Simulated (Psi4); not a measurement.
# C2H2N2S (SMILES c1nncs1): CCSD(T)/def2-SVP

Aim: the vertical ionisation energy of C2H2N2S at CCSD(T)/def2-SVP, from 2 runs. 

The results are computed with Psi4 1.11.

1 further run of the same task is left out (set aside as unsound or not needed).

### Step 1. The system as given

C2H2N2S: 7 atoms, total charge 0, spin state singlet. As SMILES, `c1nncs1`. Geometry: relaxed at PBE0-D4/def2-TZVP.

Bond lengths: C1–N2 1.295 Å, N2–N3 1.351 Å, N3–C4 1.295 Å, C1–S5 1.712 Å, C4–S5 1.712 Å, C1–H6 1.081 Å, C4–H7 1.081 Å. Angles: C1–N2–N3 112.6°, N2–C1–S5 114.2°, N2–N3–C4 112.6°, N3–C4–S5 114.2°, C1–S5–C4 86.4°, N2–C1–H6 123.1°, S5–C1–H6 122.6°, N3–C4–H7 123.1°, S5–C4–H7 122.6°.

### Step 2. The energy at CCSD(T)/def2-SVP

Contents of c2h2n2s.xyz:

```xyz
7
C2H2N2S
C     -0.441870     0.687030     0.847880
N     -1.253510    -0.118070     0.239750
N     -0.637390    -0.855000    -0.710930
C      0.627200    -0.591640    -0.801710
S      1.175790     0.605040     0.293010
H     -0.754010     1.354990     1.638180
H      1.283780    -1.082350    -1.506180
```

Contents of job.py:

```python
import psi4

psi4.set_memory('2200 MB')
psi4.set_num_threads(1)
psi4.set_output_file('psi4.out', False)

with open('c2h2n2s.xyz') as f:
    atoms = ''.join(f.readlines()[2:])
geom = psi4.geometry('0 1\n' + atoms + 'symmetry c1')

options = {'basis': 'def2-SVP', 'puream': True, 'e_convergence': 1e-09, 'd_convergence': 1e-08, 'scf_type': 'pk', 'num_frozen_docc': 9}
psi4.set_options(options)

e = psi4.energy('ccsd(t)')
print('E =', round(e, 9))
for k, v in sorted(psi4.core.scalar_variables().items()):
    print(f'{k:45s} {v:18.10f}')
```

The run is started by

```
$ python job.py
```

psi4.out:

```text
[...]
  Running in c1 symmetry.
[...]
  Nuclear repulsion =  208.478373458827093
[...]
  Multiplicity = 1
[...]
  Nalpha       = 22
  Nbeta        = 22
[...]
    Number of basis functions: 84
[...]
   @RHF iter   1:  -582.90693475112357   -1.19137e-01   4.34494e-03 ADIIS/DIIS
[...]
   @RHF iter  12:  -582.99924327952851   -1.61435e-11   6.73408e-09 DIIS
[...]
    Orbital Energies [Eh]
    ---------------------
    Doubly Occupied:
       1A    -91.984016     2A    -15.608438     3A    -15.607871
       4A    -11.321924     5A    -11.321870     6A     -9.022772
       7A     -6.709919     8A     -6.709022     9A     -6.707180
      10A     -1.372612    11A     -1.112967    12A     -1.091230
      13A     -0.845144    14A     -0.803557    15A     -0.719976
      16A     -0.609025    17A     -0.596322    18A     -0.592646
      19A     -0.473458    20A     -0.433569    21A     -0.418395
      22A     -0.399100
[...]
  @RHF Final Energy:  -582.99924327952851
   => Energetics <=
    Nuclear Repulsion Energy =            208.4783734588270931
    One-Electron Energy =               -1214.0332098435887929
    Two-Electron Energy =                 422.5555931052332426
    Total Energy =                       -582.9992432795285140
[...]
 Multipole Moments:
 ------------------------------------------------------------------------------------
     Multipole            Electronic (a.u.)      Nuclear  (a.u.)        Total (a.u.)
 ------------------------------------------------------------------------------------
 L = 1.  Multiply by 2.5417464519 to convert [e a0] to [Debye]
 Dipole X            :          1.0241343            0.2273919            1.2515262
 Dipole Y            :          0.5269944            0.1170480            0.6440425
 Dipole Z            :          0.2552237            0.0566405            0.3118642
 Magnitude           :                                                    1.4416545
[...]
      * MP2 total energy                      = -583.714070178436486
[...]
      * CCSD total energy                     = -583.734592911429900
[...]
      * CCSD(T) total energy                  = -583.768241854797111
```

On the terminal:

```text
E = -583.768241855
(T) CORRECTION ENERGY                              -0.0336489434
CC D1 DIAGNOSTIC                                    0.0470365371
CC D2 DIAGNOSTIC                                    0.1881014917
CC NEW D1 DIAGNOSTIC                                0.0470365371
CC T1 DIAGNOSTIC                                    0.0158409276
CCSD CORRELATION ENERGY                            -0.7353496319
CCSD DOUBLES ENERGY                                -0.7353496319
CCSD ITERATIONS                                    17.0000000000
CCSD OPPOSITE-SPIN CORRELATION ENERGY              -0.5644546681
CCSD SAME-SPIN CORRELATION ENERGY                  -0.1708949638
CCSD SINGLES ENERGY                                 0.0000000000
CCSD TOTAL ENERGY                                -583.7345929114
CCSD(T) CORRELATION ENERGY                         -0.7689985753
CCSD(T) TOTAL ENERGY                             -583.7682418548
CURRENT CORRELATION ENERGY                         -0.7689985753
CURRENT ENERGY                                   -583.7682418548
CURRENT REFERENCE ENERGY                         -582.9992432795
DD SOLVATION ENERGY                                 0.0000000000
HF KINETIC ENERGY                                 582.4352160091
HF POTENTIAL ENERGY                             -1165.4344592886
HF TOTAL ENERGY                                  -582.9992432795
HF VIRIAL RATIO                                     2.0009683949
MP2 CORRELATION ENERGY                             -0.7148268989
MP2 DOUBLES ENERGY                                 -0.7148268989
MP2 OPPOSITE-SPIN CORRELATION ENERGY               -0.5200321683
MP2 SAME-SPIN CORRELATION ENERGY                   -0.1947947307
MP2 SINGLES ENERGY                                 -0.0000000000
MP2 TOTAL ENERGY                                 -583.7140701784
NUCLEAR REPULSION ENERGY                          208.4783734588
ONE-ELECTRON ENERGY                             -1214.0332098436
PCM POLARIZATION ENERGY                             0.0000000000
PE ENERGY                                           0.0000000000
SCF ITERATION ENERGY                             -582.9992432795
SCF ITERATIONS                                     12.0000000000
SCF TOTAL ENERGY                                 -582.9992432795
TWO-ELECTRON ENERGY                               422.5555931052
```

Run time: 15 s. Hardware: 1 thread of AMD EPYC 9R45 (Zen 5), shared host; peak memory 0.48 GiB.

### Step 3. The doublet cation at the same level

Contents of input.dat:

```
memory 2200 MB

molecule molecule1 {
  1 2
  C
  N 1 1.294901
  N 2 1.351467 1 112.55919
  C 3 1.294908 2 112.55878 1 -0.00096
  S 4 1.712135 3 114.21976 2 0.00285
  H 1 1.080822 2 123.13586 3 -179.99946
  H 4 1.08082 3 123.13515 2 -179.99978
  symmetry c1
  no_reorient
  no_com
}

set {
  basis           def2-SVP
  reference       uhf
  puream          true
  e_convergence   1e-09
  d_convergence   1e-08
  scf_type        pk
  num_frozen_docc 9
  maxiter         100
}

energy_value, wavefunction = energy("ccsd(t)", return_wfn=True)
print_variables()
```

The run is started by

```
$ psi4 -i input.dat -o output.dat -n 1
```

output.dat:

```text
[...]
  Running in c1 symmetry.
[...]
  Nuclear repulsion =  208.478365884262018
[...]
  Multiplicity = 2
[...]
  Nalpha       = 22
  Nbeta        = 21
[...]
    Number of basis functions: 84
[...]
   @UHF iter   1:  -582.56873837286571    2.19059e-01   3.49411e-03 ADIIS/DIIS
[...]
   @UHF iter  25:  -582.64449470768636   -1.36424e-12   4.96922e-09 DIIS
[...]
   @S^2 Observed:                8.578249456E-01
[...]
    Orbital Energies [Eh]
    ---------------------
    Alpha Occupied:
       1A    -92.233440     2A    -15.939819     3A    -15.939259
       4A    -11.592886     5A    -11.592841     6A     -9.270662
       7A     -6.958616     8A     -6.955784     9A     -6.954215
      10A     -1.674395    11A     -1.409743    12A     -1.352578
      13A     -1.126773    14A     -1.059878    15A     -1.005021
      16A     -0.910205    17A     -0.867429    18A     -0.858756
      19A     -0.786330    20A     -0.756355    21A     -0.687784
      22A     -0.675490
    Alpha Virtual:
      23A     -0.128405    24A     -0.112676    25A     -0.055164
[...]
  @UHF Final Energy:  -582.64449470768636
   => Energetics <=
    Nuclear Repulsion Energy =            208.4783658842620184
    One-Electron Energy =               -1202.3707369836135967
    Two-Electron Energy =                 411.2478763916652156
    Total Energy =                       -582.6444947076863627
  UHF NO Occupations:
  HONO-2 :   20  A 1.9920040
  HONO-1 :   21  A 1.9630946
[...]
 Multipole Moments:
 ------------------------------------------------------------------------------------
     Multipole            Electronic (a.u.)      Nuclear  (a.u.)        Total (a.u.)
 ------------------------------------------------------------------------------------
 L = 1.  Multiply by 2.5417464519 to convert [e a0] to [Debye]
 Dipole X            :          0.0000184           -0.0000364           -0.0000179
 Dipole Y            :         -0.1011932           -0.1004905           -0.2016837
 Dipole Z            :         -0.2435850           -0.2419035           -0.4854885
 Magnitude           :                                                    0.5257142
[...]
      * MP2 total energy                      = -583.347888462664741
[...]
      * CCSD total energy                     = -583.372781294363222
[...]
      * CCSD(T) total energy                     = -583.409401316355911
[...]
```

It took 55 s on 1 thread of AMD EPYC 9R45 (Zen 5), shared host; peak memory 0.5 GiB.

### Step 4. What came out

At CCSD(T)/def2-SVP, 9 core orbitals frozen:

| quantity | value |
| --- | --- |
| singlet C2H2N2S: total energy | -583.76824 Eh |
| singlet C2H2N2S: HOMO energy (Hartree–Fock orbitals) | -10.86 eV |
| singlet C2H2N2S: LUMO energy (Hartree–Fock orbitals) | 2.68 eV |
| singlet C2H2N2S: HOMO–LUMO gap (Hartree–Fock orbitals) | 13.54 eV |
| singlet C2H2N2S: correlation energy (9 core orbitals frozen) | -769.0 mEh |
| singlet C2H2N2S: (T) correction | -33.65 mEh |
| singlet C2H2N2S: T1 diagnostic | 0.016 |
| doublet cation: total energy | -583.40940 Eh |
| doublet cation: HOMO energy (Hartree–Fock orbitals) (highest over α and β) | -17.54 eV |
| doublet cation: LUMO energy (Hartree–Fock orbitals) (lowest over α and β) | -7.66 eV |
| doublet cation: correlation energy (9 core orbitals frozen) | -764.9 mEh |
| doublet cation: (T) correction | -36.62 mEh |
| doublet cation: ⟨S²⟩ of the reference determinant | 0.858 |
| doublet cation: T1 diagnostic | 0.039 |
| vertical ionisation energy (to the doublet cation) | 9.765 eV |

The vertical ionisation energy comes to 9.76 eV (942 kJ/mol). The triples (singlet C2H2N2S) make up 4.4 % of the correlation energy. ⟨S²⟩ (doublet cation) is 0.86 where a pure doublet has 0.75: the reference is spin-contaminated. The triples (doublet cation) make up 4.8 % of the correlation energy.
